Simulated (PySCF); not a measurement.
**Two probes of the same atoms: core binding energy and nuclear shielding**

Species: C₅H₅O (charge +1).
Atom-mapped SMILES: `[cH:1]1[cH:2][cH:3][o+:4][cH:5][cH:6]1`

Binding energies: delta-SCF UKS SCAN, pcX-2 on the ionised atom, pcseg-1 elsewhere, spin-free X2C in PySCF. Shieldings: GIAO HF/pcSseg-2, non-relativistic, same geometry.

| atom | isotropic shielding (ppm) |
| --- | --- |
| C1 | 7.2 |
| C2 | 63.2 |
| C3 | 9.7 |

Question: What are the C 1s binding energies of these atoms?

Answer: 
```tsv
atom	environment	C 1s (eV)	isotropic shielding (ppm)
C2	aromatic CH carbon	297.06	63.2
C1	aromatic CH carbon	297.47	7.2
C3	aromatic CH next to a ring oxygen	298.76	9.7
```

Question: Among the listed atoms, is the one with the highest binding energy also the least shielded?

Answer: No. The highest binding energy is at C3 (298.76 eV, shielding 9.7 ppm), the lowest shielding at C1 (7.2 ppm, 297.47 eV).

By binding energy: C2 < C1 < C3. By shielding: C1 < C3 < C2.

Of atoms equivalent by bonding only the ionised one is listed; its partners' own values can differ in this conformer. The species carries charge +1, so core ionisation leaves charge +2. Geometry: PBE0-D3(BJ)/def2-SVP; no solvent, vibrations or thermal averaging.

Timing: of two timed runs behind this (inputs of 11 atoms), the shorter needed 15 s of wall time and the longer 28 s, on one thread (processor not recorded). For example: HF/pcSseg-2 NMR shielding, 15 s.
